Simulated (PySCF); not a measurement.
**[PO3]− (metaphosphate (po31-) (8ci,9ci)): levels of theory compared**

Aim: a comparison of 5 runs (HF/TZV, O3LYP-D4/aug-cc-pVDZ-DK, MP2/ANO-pVDZ, MP2/6-311++G(2d,2p), QCISD/def2-TZVPP) of [PO3]− (metaphosphate (po31-) (8ci,9ci)). 

The calculation is run with PySCF 2.14.0.

2 further runs of the same task are left out: 2 set aside as unsound or not needed.

**1. The system as given**

[PO3]−: 4 atoms, total charge -1, spin state singlet. SMILES: `O=P(=O)[O-]`. The shape is that of a GFN2-xTB optimisation.

Bond lengths: O1–P2 1.482 Å, P2–O3 1.482 Å, P2–O4 1.482 Å. Angles: O1–P2–O3 120.0°, O1–P2–O4 120.0°, O3–P2–O4 120.0°.

**2. Energy and gradient at HF/TZV (density fitting with cc-pvtz-jkfit) (run 1)**

job.py reads:

```python
import pyscf.grad
from pyscf import gto

mol = gto.Mole()
mol.atom = '''
O
P 1 1.48162
O 2 1.481714 1 120.00798
O 2 1.482272 1 119.99539 3 179.90304
'''
mol.charge = -1
mol.symmetry = True
mol.spin = 0
mol.verbose = 4
mol.basis = 'tzv'
mol.max_memory = 1860
mol.build()

mf = mol.RHF()
mf = mf.density_fit(auxbasis='cc-pvtz-jkfit')
mf.level_shift = 1.0
mf.kernel()

energy = mf.e_tot
print('E = %.10f Eh' % energy)
grad = mf.Gradients().kernel()
mf.analyze()
```

The run is started by

```sh
$ OMP_NUM_THREADS=1 python job.py
```

The log of the run:

```text
PySCF version 2.14.0

[INPUT] num. atoms = 4
[INPUT] num. electrons = 40
[INPUT] charge = -1
[INPUT] spin (= nelec alpha-beta = 2S) = 0
[INPUT] symmetry True subgroup None
[INPUT] Mole.unit = angstrom
[INPUT] Symbol           X                Y                Z      unit          X                Y                Z       unit  Magmom
[INPUT]  1 O      0.000000000000   0.000000000000   0.000000000000 AA    0.000000000000   0.000000000000   0.000000000000 Bohr   0.0
[INPUT]  2 P      1.481620000000   0.000000000000   0.000000000000 AA    2.799856020678   0.000000000000   0.000000000000 Bohr   0.0
[INPUT]  3 O      2.222655713686   0.000000000000   1.283098768154 AA    4.200210568066   0.000000000000   2.424705262578 Bohr   0.0
[INPUT]  4 O      2.222652712702  -0.002172443430  -1.283742996545 AA    4.200204897028  -0.004105323104  -2.425922677799 Bohr   0.0

[... 84 lines left out ...]
Two-electron Coulomb Energy =          438.520689594566477
[... 7 lines left out ...]
MO #5   energy= -7.48475696742391  occ= 2
[... 5 lines left out ...]
MO #11  energy= -1.12882452358447  occ= 2
[... 5 lines left out ...]
MO #17  energy= -0.3012977806627   occ= 2
[... 5 lines left out ...]
MO #23  energy= 0.44652158089512   occ= 0
[... 5 lines left out ...]
MO #29  energy= 0.800907658563714  occ= 0
[... 5 lines left out ...]
MO #35  energy= 0.931889921596218  occ= 0
[... 5 lines left out ...]
MO #41  energy= 1.87392789397575   occ= 0
[... 5 lines left out ...]
MO #47  energy= 3.19720343720687   occ= 0
[... 5 lines left out ...]
MO #53  energy= 3.54236894318897   occ= 0
[... 5 lines left out ...]
MO #59  energy= 45.0140735146302   occ= 0
[... 31 lines left out ...]
pop of  1 P 5py           0.00005
pop of  1 P 5pz           0.01080
pop of  2 O 1s            1.99999
pop of  2 O 2s            1.77304
pop of  2 O 3s            0.01375
pop of  2 O 4s            0.00324
pop of  2 O 5s            0.00014
pop of  2 O 2px           1.78289
pop of  2 O 2py           1.72875
pop of  2 O 2pz           1.60803
pop of  2 O 3px           0.00491
pop of  2 O 3py           0.01279
pop of  2 O 3pz           0.00284
pop of  2 O 4px           0.00243
pop of  2 O 4py           0.00146
pop of  2 O 4pz           0.00406
pop of  3 O 1s            1.99999
pop of  3 O 2s            1.77332
pop of  3 O 3s            0.01375
pop of  3 O 4s            0.00323
pop of  3 O 5s            0.00014
pop of  3 O 2px           1.78290
pop of  3 O 2py           1.72900
pop of  3 O 2pz           1.60754
pop of  3 O 3px           0.00491
pop of  3 O 3py           0.01280
pop of  3 O 3pz           0.00284
pop of  3 O 4px           0.00242
pop of  3 O 4py           0.00145
pop of  3 O 4pz           0.00405
 ** Mulliken atomic charges  **
charge of    0O =     -0.93829
charge of    1P =      1.81495
charge of    2O =     -0.93830
charge of    3O =     -0.93836

WARN: System has nonzero charge -1; the dipole moment is origin-dependent.
Location of origin: [0. 0. 0.]

Dipole moment(X, Y, Z, Debye): -7.11894,  0.00806,  0.00343
```

Run time: 1.6 s. Hardware: 1 thread of Arm Neoverse V1, shared host; peak memory 0.16 GiB.

**3. Localised orbitals at O3LYP-D4/aug-cc-pVDZ-DK (sfX2C) (run 2)**

input.xyz reads:

```xyz
4
O3P
O      0.579960    -0.419440    -1.297400
P      0.000330     0.000460    -0.000130
O     -1.057020     1.037780     0.038020
O      0.476740    -0.618790     1.259510
```

job.py reads:

```python
import numpy
from pyscf import gto, dft, lo

mol = gto.M(
    atom='input.xyz',
    basis='aug-cc-pvdz-dk',
    charge=-1,
    verbose=4,
    max_memory=1860,
)

mf = dft.RKS(mol)
mf.xc = 'o3lyp'
mf = mf.sfx2c1e()
mf.disp = 'd4'
mf.kernel()

e_final = mf.e_tot
print(f'total energy: {e_final:.8f} hartree')
occ = mf.mo_coeff[:, 8:mol.nelec[0]]
loc = lo.ibo.ibo(mol, occ)
r1 = numpy.einsum('xij,ip,jp->px', mol.intor('int1e_r'), loc, loc)
spread = numpy.einsum('ij,ip,jp->p', mol.intor('int1e_r2'), loc, loc) - (r1 ** 2).sum(1)
centres = r1 * 0.529177
print('orbital  centre (A)  spread (bohr^2)')
for i, (c, s) in enumerate(zip(centres, spread), 1):
    print('%3d %9.4f %9.4f %9.4f %9.4f' % (i, *c, s))
```

The run is started by

```sh
$ OMP_NUM_THREADS=1 python job.py
```

The log of the run:

```text
PySCF version 2.14.0

[INPUT] num. atoms = 4
[INPUT] num. electrons = 40
[INPUT] charge = -1
[INPUT] spin (= nelec alpha-beta = 2S) = 0
[INPUT] symmetry False subgroup None
[INPUT] Mole.unit = angstrom
[INPUT] Symbol           X                Y                Z      unit          X                Y                Z       unit  Magmom
[INPUT]  1 O      0.579960000000  -0.419440000000  -1.297400000000 AA    1.095965563203  -0.792626725688  -2.451730674011 Bohr   0.0
[INPUT]  2 P      0.000330000000   0.000460000000  -0.000130000000 AA    0.000623609621   0.000869274017  -0.000245664396 Bohr   0.0
[INPUT]  3 O     -1.057020000000   1.037780000000   0.038020000000 AA   -1.997478308188   1.961119977551   0.071847387256 Bohr   0.0
[INPUT]  4 O      0.476740000000  -0.618790000000   1.259510000000 AA    0.900908032625  -1.169343628620   2.380128951151 Bohr   0.0

nuclear repulsion = 168.141609801584
number of shells = 32
number of NR pGTOs = 155
number of NR cGTOs = 96
basis = aug-cc-pvdz-dk
ecp = {}

[... 58 lines left out ...]
converged SCF energy = -568.078831988209
total energy: -568.07883199 hartree
 Iterative localization: IB/P4/2x2, 10 iter; Final gradient 8.60e-10
[... 5 lines left out ...]
 12   -0.9749    0.9573    0.0350    2.9456
```

Wall time 6.3 s (1 thread of Arm Neoverse V1, shared host); peak memory 0.42 GiB.

Runs 3 to 4 aren't shown in full; the table further down has their settings and results.

**4. The energy at QCISD/def2-TZVPP (run 5)**

calc.py reads:

```python
from pyscf import gto, scf, cc

mol = gto.M(
    atom=[
    ('O', (0.579960, -0.419440, -1.297400)),
    ('P', (0.000330, 0.000460, -0.000130)),
    ('O', (-1.057020, 1.037780, 0.038020)),
    ('O', (0.476740, -0.618790, 1.259510)),
],
    spin=0,
    charge=-1,
    basis='def2-tzvpp',
    max_memory=1860,
    verbose=3,
)

calc0 = scf.RHF(mol)
calc0.kernel()

mycc = cc.QCISD(calc0, frozen=8)
mycc.kernel()
e_final = mycc.e_tot
print('Final energy', e_final)
calc0.analyze()
```

The run is started by

```sh
$ OMP_NUM_THREADS=1 python calc.py
```

The log of the run:

```text
converged SCF energy = -565.580982753584
[... 5 lines left out ...]
MO #3   energy= -20.3319972273618  occ= 2
[... 11 lines left out ...]
MO #15  energy= -0.386104235564886 occ= 2
[... 11 lines left out ...]
MO #27  energy= 0.705975295711325  occ= 0
[... 11 lines left out ...]
MO #39  energy= 0.925147649752305  occ= 0
[... 11 lines left out ...]
MO #51  energy= 1.79916055502954   occ= 0
[... 11 lines left out ...]
MO #63  energy= 2.29485108870006   occ= 0
[... 11 lines left out ...]
MO #75  energy= 2.98424629719369   occ= 0
[... 11 lines left out ...]
MO #87  energy= 4.58628599900185   occ= 0
[... 11 lines left out ...]
MO #99  energy= 5.87152426473479   occ= 0
[... 11 lines left out ...]
MO #111 energy= 6.71895360301104   occ= 0
[... 11 lines left out ...]
MO #123 energy= 7.55720877440434   occ= 0
[... 11 lines left out ...]
MO #135 energy= 45.4207247161593   occ= 0
[... 6 lines left out ...]
WARN: System has nonzero charge -1; the dipole moment is origin-dependent.
Location of origin: [0. 0. 0.]

Dipole moment(X, Y, Z, Debye):  0.00215,  0.00461, -0.00320
```

Run time: 2.1 min. Hardware: 1 thread of Arm Neoverse V1, shared host; peak memory 1.8 GiB.

**5. The series**

| run | level | task | integral approximation | energy (Eh) | HOMO energy (eV) | LUMO energy (eV) | HOMO–LUMO gap (eV) | wall time |
| --- | --- | --- | --- | --- | --- | --- | --- | --- |
| 1 | HF/TZV (density fitting with cc-pvtz-jkfit) | gradient | cc-pvtz-jkfit | -565.276433 | -7.14 | 8.24 | 15.38 | 1.6 s |
| 2 | O3LYP-D4/aug-cc-pVDZ-DK (sfX2C) | localise | none | -568.078832 | -1.43 | 3.28 | 4.71 | 6.3 s |
| 3 | MP2/ANO-pVDZ (sfX2C) | energy | none | -567.142521 | -6.42 | 10.05 | 16.47 | 1.7 min |
| 4 | MP2/6-311++G(2d,2p) (sfX2C, Cartesian functions) | energy | none | -567.235632 | -6.61 | 5.41 | 12.02 | 4.8 s |
| 5 | QCISD/def2-TZVPP | energy | none | -566.430306 | -6.54 | 8.80 | 15.34 | 2.1 min |

**6. Outcome**

| quantity | value |
| --- | --- |
| run 5: total energy | -566.43031 Eh |
| run 5: HOMO energy (Hartree–Fock orbitals) | -6.54 eV |
| run 5: LUMO energy (Hartree–Fock orbitals) | 8.80 eV |
| run 5: HOMO–LUMO gap (to an unbound level, set by the basis) | 15.34 eV |
| run 5: correlation energy (8 core orbitals frozen) | -849.3 mEh |
| run 5: T1 diagnostic | 0.018 |

In words: Some runs of one species differ in core potentials or relativity; totals across that change don't compare. All runs together took 4 min, the longest 2.1 min.
